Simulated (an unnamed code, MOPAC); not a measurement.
Process, species as SMILES: [C-]#[N+][CH2-] → [CH2-]C#N

Wanted: isomerisation energy (enthalpy at 298 K), in kcal/mol. Terms: spin-orbit terms left out; dispersion terms only where a functional's name holds one; valence correlation only; non-relativistic; six Cartesian d functions in 6-31G* and its kin unless marked 5d. CBS(X,Y): correlation extrapolated as X^-3; Hartree-Fock from the larger set. The bracket is a focal-point correction in the basis named. Ab initio and DFT rows: single points at B3LYP-D3(BJ) geometries (unnamed code), with unscaled harmonic terms from B3LYP/6-31G* at its own minima. Semi-empirical rows: MOPAC heats of formation at their own minima for 298 K. Anions need diffuse functions, which STO-3G, LANL2DZ, def2-SVP, cc-pVDZ and Pople sets without + lack.

```json
[
 {"species": "[C-]#[N+][CH2-]", "coefficient": "-1", "E at B3LYP/6-31G* (unnamed code), Eh": "-132.06705", "E at B3LYP/def2-TZVPD (unnamed code), Eh": "-132.15165", "H(298 K) - E, kcal/mol": "21.95", "heat of formation at AM1 (MOPAC), kcal/mol": "66.64"},
 {"species": "[CH2-]C#N", "coefficient": "+1", "E at B3LYP/6-31G* (unnamed code), Eh": "-132.12194", "E at B3LYP/def2-TZVPD (unnamed code), Eh": "-132.20405", "H(298 K) - E, kcal/mol": "22.13", "heat of formation at AM1 (MOPAC), kcal/mol": "30.77"}
]
```

Coupled cluster (unnamed code) is a level with limits of its own, used here on species with T1 under 0.025 (0.045 for open shells) and stable references: RI-MP2/CBS(aug-cc-pVTZ,aug-cc-pVQZ)+[CCSD(T)-MP2]/aug-cc-pVTZ. Value to compare with, RI-MP2/CBS(aug-cc-pVTZ,aug-cc-pVQZ)+[CCSD(T)-MP2]/aug-cc-pVTZ (unnamed code): -33.0 kcal/mol. 1 Eh = 627.5095 kcal/mol.

### Question
Compute it at each level from the table, and compare with RI-MP2/CBS(aug-cc-pVTZ,aug-cc-pVQZ)+[CCSD(T)-MP2]/aug-cc-pVTZ (unnamed code).

### Answer

- B3LYP/6-31G*: the sum of coefficient times E is -0.05489 Eh, or -34.44 kcal/mol; the thermal terms add 0.18. Result: -34.3 kcal/mol. Its difference against RI-MP2/CBS(aug-cc-pVTZ,aug-cc-pVQZ)+[CCSD(T)-MP2]/aug-cc-pVTZ (unnamed code) is -1.3 kcal/mol.
- B3LYP/def2-TZVPD: the sum of coefficient times E is -0.05240 Eh, or -32.88 kcal/mol; the thermal terms add 0.18. Result: -32.7 kcal/mol. Its difference against RI-MP2/CBS(aug-cc-pVTZ,aug-cc-pVQZ)+[CCSD(T)-MP2]/aug-cc-pVTZ (unnamed code) is 0.3 kcal/mol.
- AM1: the sum of coefficient times heat of formation is -35.87 kcal/mol; it needs no thermal term. Its difference against RI-MP2/CBS(aug-cc-pVTZ,aug-cc-pVQZ)+[CCSD(T)-MP2]/aug-cc-pVTZ (unnamed code) is -2.9 kcal/mol.
